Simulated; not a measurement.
Write a Python script for the DFT code, driven from Python that makes a single point in a Gaussian basis of C3H4F2S, SMILES FC[C@@H]1S[C@H]1F. Settings: MP2, 6-31G* basis, multiplicity 1.

```yaml
atoms:
  - { symbol: F, position_ang: [-2.1602, -0.8038, 0.3813] }
  - { symbol: C, position_ang: [-1.1486, 0.1011, 0.4739] }
  - { symbol: C, position_ang: [-0.0229, -0.3546, -0.3794] }
  - { symbol: S, position_ang: [1.1959, -1.3761, 0.3002] }
  - { symbol: C, position_ang: [1.3264, 0.2565, -0.2139] }
  - { symbol: F, position_ang: [2.0521, 0.5054, -1.3645] }
  - { symbol: H, position_ang: [-0.8846, 0.2081, 1.5312] }
  - { symbol: H, position_ang: [-1.5334, 1.0608, 0.1162] }
  - { symbol: H, position_ang: [-0.3464, -0.6060, -1.3806] }
  - { symbol: H, position_ang: [1.5218, 1.0087, 0.5356] }
```

The script, `energy.py`:
```python
# -*- coding: utf-8 -*-
"""Single point of C3H4F2S in a Gaussian basis."""

from pathlib import Path

import dft
import numpy as np

BASIS_SET = "6-31G*"
LEVEL = "mp2"

GEOMETRY = """
F    -2.16020   -0.80380    0.38130
C    -1.14860    0.10110    0.47390
C    -0.02290   -0.35460   -0.37940
S     1.19590   -1.37610    0.30020
C     1.32640    0.25650   -0.21390
F     2.05210    0.50540   -1.36450
H    -0.88460    0.20810    1.53120
H    -1.53340    1.06080    0.11620
H    -0.34640   -0.60600   -1.38060
H     1.52180    1.00870    0.53560
"""

system = dft.Crystal.molecule()
for line in GEOMETRY.strip().splitlines():
    symbol, *xyz = line.split()
    system = system.atom(symbol, [float(v) for v in xyz])

calc = (
    system.calculation()
    .basis(gaussian=BASIS_SET)
    .correlation(LEVEL)
    .forces()
    .orbitals()
)
print(calc.to_yaml())
outcome = calc.run(threads=1, pin="off", runs_dir="out")
summary = outcome.report

for key in ("converged", "free_energy_ev", "reference_energy_ev", "n_frozen", "n_occupied", "n_virtual"):
    print(f"{key:22s} {summary[key]}")

print("correlation energy", round(summary["free_energy_ev"] - summary["reference_energy_ev"], 5), "eV")
cluster = summary["correlation"].get("coupled_cluster")
if cluster:
    print("cycles", cluster["cycles"], " T1 diagnostic", round(cluster["t1_diagnostic"], 4), " largest double", round(cluster["largest_double"], 4))

field = summary["mean_field"]
print("<S^2> =", round(abs(field["state"]["spin_squared"]), 4), " all-electron relativity setting:", field["relativity"])
print("passes:", field["passes"])
if "symmetry" in field:
    print("occupied orbitals by irrep:", field["symmetry"]["occupied"])

symbols = [site.symbol for site in system.cartesian_sites]
print("forces (eV/A)")
for symbol, f in zip(symbols, summary["forces_ev_ang"]):
    print(f"  {symbol:2s} {f[0]:9.4f} {f[1]:9.4f} {f[2]:9.4f}")

charges = summary["charge_distribution"]
print("dipole moment", round(4.803205 * float(np.linalg.norm(charges["dipole_moment_e_ang"])), 3), "D")
print("Mulliken:", [(s, round(q, 3)) for s, q in zip(symbols, charges["mulliken_charges_e"])])

lines = Path(summary["orbitals_path"]).read_text().splitlines()
field_of = lambda key: [line.split("=")[1].strip() for line in lines if line.startswith(key)]
orbitals = [(27.211386 * float(e), s, float(n)) for e, s, n in zip(field_of("Ene="), field_of("Spin="), field_of("Occup="))]
homo = max(e for e, _, n in orbitals if n > 0.5)
lumo = min(e for e, _, n in orbitals if n < 0.5)
for e, spin, n in sorted(orbitals):
    if homo - 6 < e < lumo + 5:
        print(f"{spin:6s} {e:10.3f} eV  occupation {n:.0f}")
```

`python energy.py` gives:
```text
crystal:
  periodic: [false, false, false]
  atoms:
    - { symbol: F, position_ang: [-2.1602, -0.8038, 0.3813] }
    - { symbol: C, position_ang: [-1.1486, 0.1011, 0.4739] }
    - { symbol: C, position_ang: [-0.0229, -0.3546, -0.3794] }
    - { symbol: S, position_ang: [1.1959, -1.3761, 0.3002] }
    - { symbol: C, position_ang: [1.3264, 0.2565, -0.2139] }
    - { symbol: F, position_ang: [2.0521, 0.5054, -1.3645] }
    - { symbol: H, position_ang: [-0.8846, 0.2081, 1.5312] }
    - { symbol: H, position_ang: [-1.5334, 1.0608, 0.1162] }
    - { symbol: H, position_ang: [-0.3464, -0.606, -1.3806] }
    - { symbol: H, position_ang: [1.5218, 1.0087, 0.5356] }
basis:
  gaussian:
    orbitals: "6-31G*"
correlation:
  method: mp2
output:
  orbitals: {}
  forces: true

converged              True
free_energy_ev         -19404.87394705155
reference_energy_ev    -19381.751026971462
n_frozen               10
n_occupied             [18, 18]
n_virtual              [74, 74]
correlation energy -23.12292 eV
<S^2> = 0.0  all-electron relativity setting: none
passes: {'evaluations': 13, 'products': 39}
occupied orbitals by irrep: [{'A': 28}, {'A': 28}]
forces (eV/A)
  F    -1.1031   -1.0916   -0.0368
  C     0.0493    1.1958    0.3631
  C    -0.6155    1.2961   -0.4415
  S     1.4530   -2.9421    1.3281
  C     0.0079    0.8282   -0.9722
  F    -0.1850    0.1247    0.1546
  H     0.2776   -0.0005   -0.0559
  H     0.0345    0.1598   -0.0792
  H     0.1389    0.1223   -0.3565
  H    -0.0575    0.3071    0.0964
dipole moment 2.072 D
Mulliken: [('F', -0.324), ('C', 0.061), ('C', -0.343), ('S', 0.067), ('C', 0.08), ('F', -0.306), ('H', 0.163), ('H', 0.158), ('H', 0.241), ('H', 0.204)]
Alpha     -15.319 eV  occupation 2
Alpha     -14.655 eV  occupation 2
Alpha     -12.666 eV  occupation 2
Alpha     -12.181 eV  occupation 2
Alpha     -10.189 eV  occupation 2
Alpha       4.143 eV  occupation 0
Alpha       5.872 eV  occupation 0
Alpha       6.272 eV  occupation 0
Alpha       6.795 eV  occupation 0
Alpha       7.383 eV  occupation 0
Alpha       7.801 eV  occupation 0
Alpha       8.904 eV  occupation 0
```

What to keep in mind:
- Total energies depend on the basis set; only differences at equal settings carry meaning.
- The geometry is a force-field or estimated start, not a minimum of this method, and the basis set is short of its limit.
- Alpha marks a spatial orbital of a restricted run, filled by both spins.
- Levels such as HOMO and LUMO are orbital energies: in Hartree-Fock the gap is too wide and the LUMO hangs on the basis.
- Inner cores stay frozen, so this is valence correlation.
- S² is that of the Hartree-Fock reference.
- It ran for 4.8 s on 1 thread of Arm Neoverse V2, with other jobs on the host, peak memory 0.29 GiB.

(A comment or docstring line of the script was reworded after the run, the code is as it ran; lines on the test bed's own set-up are left out of the output.)
